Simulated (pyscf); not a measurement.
A first-order saddle from PySCF, ωB97X-D3(BJ)/def2-SVP:

```xyz
7

P     -0.6632     0.4886     0.0771
H      0.6561    -0.6047     0.7099
H      0.4030     1.0726    -0.6557
H     -1.5808     0.6941    -1.0382
O     -0.7698    -1.3248    -0.6211
H      0.0866    -1.3938     0.0866
H     -1.5661    -1.7827    -0.2969
```
Charge 0, spin multiplicity 1.

Surface: singlet, charge 0. Lowest wavenumbers (cm⁻¹): 1410i, 331, 447, 564, 778.

Which two sides does it connect, and which bonds change?

`[PH3]` + `[OH2]` <-> `[OH][PH2]` + `[H][H]`, a four-centre exchange read from left to right: H–P, H–O broken and O–P, H–H formed. At ωB97M-D3(BJ)/def2-TZVP it lies +67.2 kcal/mol from the left side and +59.1 kcal/mol from the right (each side as separated species at their lowest minima found). The same reactants have a lower saddle, for swapping a hydrogen between P and O, which gives back PH₃ + H₂O (barrier +56.6 kcal/mol at ωB97M-D3(BJ)/def2-TZVP, against +67.2 kcal/mol here). This is the saddle that the search found; another between the same sides may lie lower.
